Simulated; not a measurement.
# C2H3F3: energies up the ladder

One table from this session's results is given with a row withheld; the runs are named, their logs left out.

Computed with an electronic-structure code (the levels named in each step, unless a step's input says otherwise).

## The structure to begin with

Bond lengths: C1–C2 1.507 Å, C2–F3 1.342 Å, C2–F4 1.341 Å, C2–F5 1.343 Å, C1–H6 1.094 Å, C1–H7 1.099 Å, C1–H8 1.067 Å. Angles: C1–C2–F3 112.6°, C1–C2–F4 111.7°, C1–C2–F5 112.7°, F3–C2–F4 106.5°, F3–C2–F5 106.4°, F4–C2–F5 106.5°, C2–C1–H6 108.6°, C2–C1–H7 108.4°, C2–C1–H8 110.2°, H6–C1–H7 111.4°, H6–C1–H8 108.7°, H7–C1–H8 109.6°.

Coordinates:

```xyz
8

C     1.5430   -0.2922    0.0423
C     0.0625   -0.0113    0.0015
F    -0.5842   -0.7761   -0.8924
F    -0.1913    1.2620   -0.3327
F    -0.5373   -0.2216    1.1841
H     1.6922   -1.3428    0.3099
H     2.0022    0.3785    0.7814
H     1.9769   -0.1186   -0.9167
```


input.yaml

```yaml
crystal:
  periodic: [false, false, false]
  atoms:
    - { symbol: C, position_ang: [1.53053624, -0.29250454, 0.04712339] }
    - { symbol: C, position_ang: [0.06180996, -0.00768706, 0.00040954] }
    - { symbol: F, position_ang: [-0.56697014, -0.7826427, -0.89543202] }
    - { symbol: F, position_ang: [-0.18740324, 1.26606114, -0.33710517] }
    - { symbol: F, position_ang: [-0.52454341, -0.2224892, 1.18721569] }
    - { symbol: H, position_ang: [1.68653779, -1.33328063, 0.32450713] }
    - { symbol: H, position_ang: [1.99959799, 0.35669998, 0.78401326] }
    - { symbol: H, position_ang: [1.96449482, -0.10626698, -0.93343179] }
basis:
  gaussian: { orbitals: def2-TZVPP }
hamiltonian:
  xc: pbe0
  dispersion: d4
phonons: {}
```

The run is started by

```bash
> dft run input.yaml --threads 4 --pin off --max-ram 10240MiB --backend cpu --events-out ev --progress --plain --runs-dir out
```

Among the steps run: Frequencies, PBE0-D4/def2-TZVPP; Single point, PBE-D4/def2-TZVPP; Single point, r2SCAN-D4/def2-TZVPP; Single point, B3LYP-D4/def2-TZVPP; Single point, wB97M-V/def2-TZVPP; Single point, B2PLYP/def2-TZVPP; Single point, LDA/def2-TZVPP; Single point, PBE0-D4/def2-SVP; Single point, PBE-D4/def2-SVP; Single point, CCSD(T)/def2-TZVPP; Single point, MP2/def2-QZVPP; The cation of multiplicity 2 at the same geometry, PBE0-D4/def2-TZVPP; The cation of multiplicity 2 at the same geometry, PBE-D4/def2-TZVPP; The cation of multiplicity 2 at the same geometry, r2SCAN-D4/def2-TZVPP; The cation of multiplicity 2 at the same geometry, B3LYP-D4/def2-TZVPP; The cation of multiplicity 2 at the same geometry, wB97M-V/def2-TZVPP; The cation of multiplicity 2 at the same geometry, B2PLYP/def2-TZVPP; The cation of multiplicity 2 at the same geometry, CCSD(T)/def2-TZVPP; The cation of multiplicity 2 at the same geometry, MP2/def2-QZVPP.

One of the session's tables, all rows but one given; the rest of the session is left out.

It belongs to the step «Vertical ionisation energy». 

| level | vertical ionisation energy (eV) |
| --- | --- |
| PBE-D4/def2-TZVPP | 12.859 |
| r2SCAN-D4/def2-TZVPP | 13.117 |
| B3LYP-D4/def2-TZVPP | ? |
| wB97M-V/def2-TZVPP | 13.645 |
| B2PLYP/def2-TZVPP | 13.624 |
| CCSD(T)/def2-TZVPP | 13.920 |
| MP2/def2-QZVPP | 14.138 |
| CCSD(T)/CBS | 14.108 |

**Question.** Estimate the row for B3LYP-D4/def2-TZVPP.

The run gave: vertical ionisation energy (eV): 13.503. In the column «vertical ionisation energy (eV)» it lies between r2SCAN-D4/def2-TZVPP (13.117) and B2PLYP/def2-TZVPP (13.624).

Time and hardware: 19 of the runs behind this (inputs of 8 atoms) took 0.58 s to 2.9 min of wall time each (median 6.2 s), on 4 threads of Intel Xeon Platinum 8375C (Ice Lake). For example: PBE-D4/def2-SVP single point, 0.58 s; LDA/def2-TZVPP single point, 1 s; B3LYP-D4/def2-TZVPP single point, 1.6 s; B2PLYP/def2-TZVPP single point, 3.2 s; MP2/def2-QZVPP single point, 12 s; PBE0-D4/def2-TZVPP vibrational analysis, 1.8 min. This isn't a like-for-like benchmark. The hosts were shared, and the program was a development build.
